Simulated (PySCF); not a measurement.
All runs: PySCF with density fitting, gas phase, non-relativistic, closed shells, each molecule at its own PBE0-D3(BJ)/def2-TZVP geometry. Shieldings use GIAOs. wB97X-D: range-separated exact exchange; B97-2: 21 % exact exchange.

Mean 15N shielding (ppm):

```
      molecule  wB97X-D/pcSseg-2  B97-2/pcSseg-2
     C/C=C/C#N             -47.4           -42.3
      N#CC1CC1             -24.6           -18.3
    c1cc[nH]c1              93.2               ?
       C=CCC#N             -35.9           -29.3
 [C-]#[N+]CC=C              70.3            76.2
     C/C=C\C#N             -57.8           -52.8
[C-]#[N+]C1CC1              60.3            65.9
    NCC(F)(F)F             243.6           241.4
      CN=[PH3]             258.3           251.8
```

Task: Predict the missing value of `c1cc[nH]c1` from the other molecules.

Result: The functional change moves the other 8 molecules by +3.2 ppm on average (standard deviation 4.8), which puts `c1cc[nH]c1` at 93.2 + 3.2 = 96.4 ppm. A straight line through the pairs, y = 0.966x + 5.20, gives 95.2 ppm. The run gave 95.5 ppm: the mean change misses by 0.9, the line by 0.3 ppm.

Task: Which of the two rules would one have trusted beforehand?

Result: Leaving out each listed molecule in turn and predicting it from the rest, the mean change misses by 4.33 ppm on average and the line by 2.37; so the fitted line, and for `c1cc[nH]c1` it was the closer one.

Task: How even is the effect, and which conclusions about the order would change?

Result: Among the 8 molecules with both values given it runs from -6.5 ppm for `CN=[PH3]` to +6.6 ppm for `C=CCC#N`; `c1cc[nH]c1` moves by +2.3 ppm, inside this range. The change is not of one sign for all. No pair among the 8 changes order.

The figures describe these molecules alone; neither level is taken as the truth.

Wall times with 9 to 10 atoms in the input: B97-2/pcSseg-2 NMR shielding (9 runs), 11 to 46 s each; wB97X-D/pcSseg-2 NMR shielding (9 runs), 14 to 62 s each. They ran on 1 to 2 threads of various AMD EPYC, Arm Neoverse and Intel Xeon processors. The times give a sense of scale, and aren't a controlled comparison. The hosts were shared with other jobs.
